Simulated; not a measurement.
C6H8 (`CC=C=C=CC`). Total charge 0; spin multiplicity 1. Geometry: relaxed with PBE0-D4/def2-TZVP.

```xyz
14

C     2.274    0.419   -1.992
C     1.697   -0.384   -0.872
C     0.553   -0.127   -0.280
C    -0.550    0.128    0.283
C    -1.695    0.384    0.873
C    -2.274   -0.419    1.991
H     3.258    0.813   -1.718
H     1.626    1.254   -2.255
H     2.418   -0.204   -2.880
H     2.273   -1.242   -0.530
H    -2.272    1.242    0.530
H    -1.623   -1.250    2.261
H    -2.428    0.206    2.877
H    -3.254   -0.819    1.713
```

Problem. What is the dipole moment at r2SCAN/def2-TZVPP? (Estimate.)

Solution. The program gave: 0.00 D, zero by symmetry or nearly so.

Problem. Give the Mulliken charges with r2SCAN, PBE, B3LYP in def2-TZVPP. (An estimate is asked.)

Solution. The calculation gave: 
```
atom  r2SCAN    PBE  B3LYP
  C1   -0.07  -0.19  -0.19
  C2   -0.15  -0.17  -0.16
  C3   -0.02   0.00  -0.02
  C4   -0.02   0.00  -0.02
  C5   -0.15  -0.17  -0.16
  C6   -0.07  -0.19  -0.19
  H7    0.05   0.09   0.09
  H8    0.05   0.09   0.09
  H9    0.05   0.09   0.09
 H10    0.08   0.09   0.11
 H11    0.08   0.09   0.11
 H12    0.05   0.09   0.09
 H13    0.05   0.09   0.09
 H14    0.05   0.09   0.09
```

B3LYP here is the variant with VWN-RPA as its local correlation; programs differ in this.

Wall times of runs on this molecule (14 atoms): PBE0-D4/def2-TZVPP single point, 8.5 s; PBE0-D4/def2-TZVP relaxation, 15 s. They ran on one NVIDIA H100 GPU, with 2 threads of AMD EPYC 7R13. The hosts and some GPUs were shared with other jobs. The program was a development build.
